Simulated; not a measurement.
A made-up structure of C$_{3}$H$_{5}$N, closed shell:

```
9
angstrom
N -0.5851 1.1827 -1.3557
C -0.1656 0.4110 -0.4621
C 1.0111 -0.0279 0.2672
C -0.3868 -0.6223 0.5495
H -1.5934 1.0698 -1.4774
H 1.7324 -0.6595 -0.2406
H 1.4363 0.6332 1.0151
H -0.5764 -1.6400 0.2242
H 0.1598 1.8455 -1.5706
```

It is relaxed with PBE-D4/def2-SVP and then PBE0-D4/def2-TZVP. Atoms count as bonded within 1.22 times the sum of their covalent radii (H–H: 0.88 Å). The end point is not checked to be a true minimum.

(1) Does its bonding change? (Judge from chemistry; the calculation decides.)

Results:

(1) The calculation gives: No: no bond forms or breaks.

Where it ends: The first stage lowers the energy by 1.37 eV in 18 steps. It ends as C₃H₅N (NC1=CC1):
N1  (-0.558, 1.139, -1.449)
C2  (-0.123, 0.281, -0.500)
C3  (1.092, -0.084, 0.262)
C4  (-0.259, -0.755, 0.264)
H5  (-1.552, 1.195, -1.600)
H6  (1.935, -0.548, -0.260)
H7  (1.400, 0.533, 1.112)
H8  (-0.832, -1.582, 0.641)
H9  (-0.071, 2.015, -1.521)
(Å)

For scale, one of the runs: PBE0-D4/def2-TZVP relaxation, 154 basis functions, launched by `dft run in.yaml --threads 2 --pin off --events-out ev --progress --plain --max-ram 4352MiB`. Hardware: 2 CPU threads of an Intel Xeon 6975P-C, shared host. Wall time about 9 s.
